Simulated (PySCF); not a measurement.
# C4H11N: the cost of one run

The runs use PySCF 2.14.0, with density-fitted response routines of our own; the level of theory stands in each step. All values are computed, except where a source is named. Atoms are numbered from 0 throughout.

## (1) The molecule as given

16 atoms, charge 0, multiplicity 1; geometry from: MMFF94s. The atoms were then displaced at random by about 0.03 Å, so the start is not that level's minimum.

Bonds of the start (Å): C0–C1 1.48, C1–C2 1.55, C1–C3 1.63, C1–N4 1.44, C0–H5 1.05, C0–H6 1.14, C0–H7 1.14, C2–H8 1.13, C2–H9 1.10, C2–H10 1.04, C3–H11 1.13, C3–H12 1.07, C3–H13 0.97, N4–H14 1.03, N4–H15 1.00.

## (2) Geometry optimisation at PBE0-D3(BJ)/def2-SVP

Job settings and geometry (Å):

```
{"job": {"xc": "PBE0", "basis": "def2-SVP", "d3": "d3bj", "grid": 1, "shake": 0.03, "kind": "geom"}, "charge": 0, "multiplicity": 1}
C      0.124810     1.085080    -0.834310
C     -0.099860    -0.041740     0.102480
C     -0.518820    -1.297170    -0.700880
C      1.325640    -0.246990     0.862800
N     -1.155600     0.234040     1.046080
H      0.842180     0.992700    -1.590850
H      0.350580     2.074100    -0.305960
H     -0.818900     1.365890    -1.413180
H     -0.586490    -2.136800     0.048360
H      0.310310    -1.551490    -1.375380
H     -1.424180    -1.165670    -1.197830
H      1.158530    -1.090460     1.593600
H      1.426970     0.664200     1.421600
H      1.998620    -0.471050     0.206260
H     -0.943620     1.074690     1.593250
H     -2.024520     0.476720     0.610380
```

Command:

```sh
$ OMP_NUM_THREADS=1 python probes_run.py task.json out
```

One launch serves the whole session: the jobs run in the order shown.

**Question.** How long does this first job take on 1 thread of Arm Neoverse V1, shared host, and how much memory does it need?

About 55 s, with a peak of 0.53 GiB.
